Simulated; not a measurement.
A run for the program: R-MP2/aug-cc-pV(D+d)Z on SiH4 (SMILES [SiH4]) with ghost functions, monomers drawn apart or pushed together. Files ending in .json are basis or fitting sets from the Basis Set Exchange.

Input:
```yaml
crystal:
  periodic: [false, false, false]
  atoms:
    - {symbol: Si, position_ang: [-0.05350744, -0.06743010, -0.08312070]}
    - {symbol: H, position_ang: [-1.23488905, 0.19413194, 0.76714472]}
    - {symbol: H, position_ang: [-0.39871861, 0.31536175, -1.47674465]}
    - {symbol: H, position_ang: [0.30812747, -1.49903288, -0.06645538]}
    - {symbol: H, position_ang: [1.08787252, 0.76881701, 0.34872434]}
basis:
  gaussian:
    orbitals: aug-cc-pV_D+d_Z.json
    ghost_atoms:
      - {symbol: C, position_ang: [0.13381090, 1.31959671, 4.34724205]}
      - {symbol: C, position_ang: [-0.23820088, -0.14663696, 4.21801337]}
      - {symbol: O, position_ang: [0.57141291, -0.84058791, 3.26934531]}
      - {symbol: H, position_ang: [-0.52931497, 1.82325625, 5.05426885]}
      - {symbol: H, position_ang: [0.05927515, 1.82283173, 3.38263134]}
      - {symbol: H, position_ang: [1.15763281, 1.43317344, 4.71469027]}
      - {symbol: H, position_ang: [-0.18709140, -0.64360164, 5.19417041]}
      - {symbol: H, position_ang: [-1.25944144, -0.25089050, 3.85016775]}
      - {symbol: H, position_ang: [1.49663317, -0.73418319, 3.51656235]}
magnetization: {spin_polarized: false}
correlation: {method: mp2, electrons: outside_noble_gas}
scf: {lower_state_search: off}
```

### Question
What total energy does the run end on?

### Answer
-291.3723 hartree.

### Question
How many basis functions does it have, and what does it roughly cost on one machine?

### Answer
191 functions; around 6 core-seconds (rough).
